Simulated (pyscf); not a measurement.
Structures and frequencies: ωB97X-D3(BJ)/def2-SVP in PySCF.

### Question
For the elementary gas-phase step `[F][Mg][F]` + `[Cl][Si]([Cl])([Cl])[Cl]` -> `[F][Mg][Cl]` + `[F][Si]([Cl])([Cl])[Cl]` (singlet surface; F–Mg, Cl–Si broken, Cl–Mg, F–Si formed), what barrier and reaction energy does ωB97X-D3(BJ)/def2-TZVP give, measured from the separated reactants?

### Answer
ΔE‡ = -17.0 kcal/mol, ΔE = -16.4 kcal/mol. ωB97M-D3(BJ)/def2-TZVP gives -10.5 kcal/mol and -17.1 kcal/mol. Zero-point energy shifts the barrier by +0.9 kcal/mol. It is a four-centre exchange, with an imaginary mode of 46i cm⁻¹. On the reactant side the descent ends in an adduct with a Mg–Si, Cl–Mg, Cl–Mg, F–Si contact, 18.4 kcal/mol under the separated species and 1.4 kcal/mol under the saddle at ωB97X-D3(BJ)/def2-TZVP. On the product side the descent ends in an adduct with a F–Mg contact, 12.9 kcal/mol under the separated species and 12.3 kcal/mol under the saddle at ωB97X-D3(BJ)/def2-TZVP. At ωB97X-D3(BJ) the saddle lies under the separated reactants, which points to a path from their complex (located at ωB97X-D3(BJ) alone). At ωB97X-D3(BJ) the saddle lies under the separated products, which points to a path from their complex (located at ωB97X-D3(BJ) alone). What is counted as formed (Cl–Mg, F–Si) is already present as a longer contact in the reactant adduct; forming that adduct is a step of its own. What is counted as broken (F–Mg) persists as a longer contact in the product adduct; parting that adduct is a step of its own. One saddle was located; it need not be the lowest between these sides.
